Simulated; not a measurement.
Basis-set extrapolation for C3H9NO, SMILES `CCOCN` (PBE0-D4/def2-TZVP geometry, frozen core). Multiplicity 1, RHF reference.

|  | def2-TZVPP | def2-QZVPP |
| --- | --- | --- |
| HF | -248.245883 | -248.257933 |
| MP2 correlation | -0.978067 | -1.045776 |
| CCSD(T) correlation | -1.060238 | not run |

Energies in hartree. Use E(X) = E(∞) + A·exp(−7.88·√X) for Hartree–Fock and E(X) = E(∞) + B·X^(−2.97) for correlation, with X = 3 and 4, and add CCSD(T) minus MP2 of the smaller set to the MP2 limit.

Problem. What is the CCSD(T) energy at the basis-set limit?

Solution. HF limit: -248.257933 + (-0.012050) × 0.13774 = -248.25959. MP2 limit: -1.045776 + (-0.067709) × 0.74074 = -1.09593. Higher-order term: -1.060238 − (-0.978067) = -0.08217. Total: -249.43769 hartree, 3.58 eV below CCSD(T)/def2-TZVPP.

Wall times of runs on this molecule (14 atoms): PBE0-D4/def2-TZVPP single point, 3.2 s; CCSD(T)/def2-TZVPP single point, 5 min. They ran on 4 threads of Arm Neoverse V1. The hosts were shared, and the program was a development build.
